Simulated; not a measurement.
Reaction: CH5N (methanamine, SMILES CN) → CH3 (SMILES [CH3], doublet) + NH2 (SMILES [NH2], doublet) (the C-N bond breaks)
Each species at its own B3LYP-D3(BJ)/def2-TZVP minimum.

Wanted: bond dissociation energy (electronic), in kcal/mol. Open shells are spin-unrestricted; no spin-orbit coupling. CBS(X,Y): correlation extrapolated as X^-3, Hartree-Fock from the larger set (Q,5: extrapolated as (X+1)exp(-9√X)). A bracket is a step between two methods taken in the basis named. The functionals are non-relativistic, so their misses hold any scalar relativity. 'core' is core correlation in cc-pwCVTZ, 'X2C' scalar relativity in cc-pVTZ-DK, both at CCSD(T).

CCSD(T)/CBS(cc-pVQZ,cc-pV5Z) + [CCSDT(Q) - CCSD(T)]/cc-pVDZ + core + X2C gives 92.0 kcal/mol.

Question: How far off this value is PBE/def2-TZVPD, in which direction, and which of these levels come nearer: r2SCAN/def2-TZVPD, wB97M-V/def2-TZVPD, CCSD(T)/CBS(cc-pVQZ,cc-pV5Z) + core + X2C?

Answer: PBE gives 92.4 kcal/mol, 0.4 kcal/mol above it. Differences of the others: r2SCAN/def2-TZVPD -7.9; wB97M-V/def2-TZVPD 0.6; CCSD(T)/CBS(cc-pVQZ,cc-pV5Z) + core + X2C 0.0 kcal/mol. Nearer than PBE: CCSD(T)/CBS(cc-pVQZ,cc-pV5Z) + core + X2C.
